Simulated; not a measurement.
Pulling on the C1–H3 bond in C2H6 (SMILES CC) (multiplicity 1 held, fragments rigid). Energies count from the point at 1.092 Å.
Geometry at that point (charge 0, multiplicity 1):
```csv
atom,x (Å),y (Å),z (Å)
C,-0.7587,0.0812,-0.0131
C,0.7587,-0.0812,0.0131
H,-1.2187,-0.6010,-0.7308
H,-1.0444,1.0969,-0.2942
H,-1.1970,-0.1254,0.9654
H,1.0444,-1.0969,0.2942
H,1.2187,0.6010,0.7308
H,1.1970,0.1254,-0.9654
```

R- and RO- levels are restricted; in cc, def2 and unpolarised 6-31G sets they are followed outwards from rest. Unrestricted levels (U-) break spin symmetry where that is lower. Active spaces are followed from a long bond inwards. Curves can end on different states.

Cores are frozen in the correlated methods.

Run with Gaussian orbitals.

Energies in kJ/mol.

```csv
R (Å),U-HF/cc-pVDZ,R-MP2/cc-pVDZ,"SC-NEVPT2 on CASSCF(2,2)/cc-pVDZ","FIC-MRCISD+Q on CASSCF(2,2)/cc-pVDZ"
0.873,130,138,142,140
0.983,26,30,32,31
1.092,0,0,0,0
1.201,17,13,10,12
1.310,55,49,43,45
1.474,132,121,109,113
1.638,213,198,178,183
1.911,307,318,280,286
2.184,344,417,355,360
2.511,361,507,409,415
2.948,367,583,442,447
3.494,369,621,454,458
```

Doubts at one or more of the structures used: a spin-contaminated determinant (U-HF/cc-pVDZ); a restricted determinant that unrestricted orbitals would lower (R-MP2/cc-pVDZ).
